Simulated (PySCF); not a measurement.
Compound: C₄H₅NO.
SMILES with atom numbers: `[CH3:1][C@@:2]1([C:3]#[N:4])[CH2:5][O:6]1` (hydrogens: H7, H8, H9 on C1; H10, H11 on C5)

Computed with PySCF 2.14.0, PBE0-D3(BJ)/def2-SVP geometry optimisation, gas phase.

**Question.** What internal coordinates does the optimisation give?

**Answer.** 
| bond | length (Å) |
| --- | --- |
| C1–C2 | 1.505 |
| C2–C3 | 1.458 |
| C3≡N4 | 1.157 |
| C2–C5 | 1.473 |
| C5–O6 | 1.405 |
| C2–O6 | 1.413 |
| C1–H7, C1–H8, C1–H9 | 1.099 |
| C5–H10 | 1.097 |
| C5–H11 | 1.097 |

Bonds in one row agree within 0.01 Å and their mean is given. A selection of angles:
| angle | degrees |
| --- | --- |
| C2–C1–H7 | 109.4 |
| C2–C1–H8 | 110.8 |
| H7–C1–H8 | 109.2 |
| H8–C1–H9 | 108.5 |
| C1–C2–C3 | 115.3 |
| C1–C2–C5 | 122.0 |
| C1–C2–O6 | 116.8 |
| C3–C2–C5 | 117.5 |
| C3–C2–O6 | 114.4 |
| C5–C2–O6 | 58.2 |
| C2–C3–N4 | 178.5 |
| C2–C5–O6 | 58.8 |
| C2–C5–H10 | 119.7 |
| C2–C5–H11 | 117.9 |
| O6–C5–H10 | 116.1 |
| O6–C5–H11 | 116.1 |
| H10–C5–H11 | 115.9 |
| C2–O6–C5 | 63.0 |

Dihedral angles: C1–C2–C5–O6 104° (anticlinal); C1–C2–O6–C5 -113° (anticlinal).

The 3-membered ring C2–C5–O6 has internal angles of 58.2° to 63.0°. The C–C distances run from 1.458 Å (C2–C3, drawn single) to 1.505 Å (C1–C2, drawn single), a spread of 0.047 Å. Of the pairs four or more bonds apart, H7···H11 is among the closest relative to their van der Waals radii: 2.51 Å, 105 % of the sum of Bondi's values.

Point group: C1 (no symmetry element, even within 0.4 Å). PBE0-D3(BJ)/def2-SVP frequencies: not computed here.

The run took 15 s wall on an Arm Neoverse V1 with one thread (shared host). That covers the optimisation of the geometry.
